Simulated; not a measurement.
We consider fcc Pb, described by HSE06 (PAW).

An unreconstructed slab of the (111) face, with its geometry taken from r²SCAN and not relaxed again under HSE06 (forces up to 0.076 eV/Å remain), has 6 atoms, two equal faces of 10.804 Å² each and an energy of -71459.8335 eV. A bulk cell of 3 atoms with the same orientation and in-plane k mesh has -35730.1453 eV. Energies are extrapolated to zero smearing.

Numerical settings: plane-wave cutoff 500 eV, 12×12×1 k mesh (along the axes of the cell as run), Fermi–Dirac smearing 0.1 eV, scalar-relativistic PAW data made under PBE.

Worked out: γ = (E_slab − N E_bulk per atom)/2A = [-71459.8335 − 6 × (-35730.1453/3)]/(2 × 10.804) = 0.0212 eV/Å². With 16.022 J/m² per eV/Å² this is 0.34 J/m², or 0.23 eV per surface cell and face.

Note: exact exchange on metals is sensitive to the k mesh and can open a false gap; the run warned that the count of filled bands differs between k points; the run warned that its SCF threshold was loose for the stress; the run warned that its exchange threshold was loose for the stress.

The program is an electronic-structure code.
